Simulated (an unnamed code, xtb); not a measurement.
One start relaxed at several levels (xtb for GFN2-xTB, else the unnamed code in def2-TZVP; the unnamed code runs restricted): C6H6 (intended: SMILES c1ccccc1), flat, all ring bonds of one length.

```xyz
12

C     -0.0754     1.0511    -0.9648
C      1.1373     0.3124    -0.8065
C      1.2127    -0.7388     0.1583
C      0.0754    -1.0511     0.9648
C     -1.1373    -0.3124     0.8065
C     -1.2127     0.7388    -0.1583
H     -0.1325     1.8474    -1.6957
H      1.9988     0.5490    -1.4175
H      2.1313    -1.2984     0.2783
H      0.1325    -1.8474     1.6957
H     -1.9988    -0.5490     1.4175
H     -2.1313     1.2984    -0.2783
```
Charge 0, spin multiplicity 1.

Bonds are judged by distance (1.2 times the sum of covalent radii, 1.32 for bridging hydrogen, 1.5 where pieces are held stiffly; atoms across a flat four-ring of two O, N, S or halogen bridges, and doubly bridged s-block atoms, are not joined).

```tsv
level	first stationary point	lowering from it (kcal/mol)	final structure	point group	C–C bonds (Å)	C–H bonds (Å)	lowest mode (cm⁻¹)	rough cost (core-s, shared machine)
GFN2-xTB	minimum	0.0	same bonds	D6h	1.385	1.080	368	-
B3LYP (VWN5)-D3(BJ)	minimum	0.0	same bonds	D6h	___	___	___	200
```

Estimate the withheld B3LYP (VWN5)-D3(BJ) entries.


- B3LYP (VWN5)-D3(BJ), C–C bonds (Å): 1.391
- B3LYP (VWN5)-D3(BJ), C–H bonds (Å): 1.083
- B3LYP (VWN5)-D3(BJ), lowest mode (cm⁻¹): 412
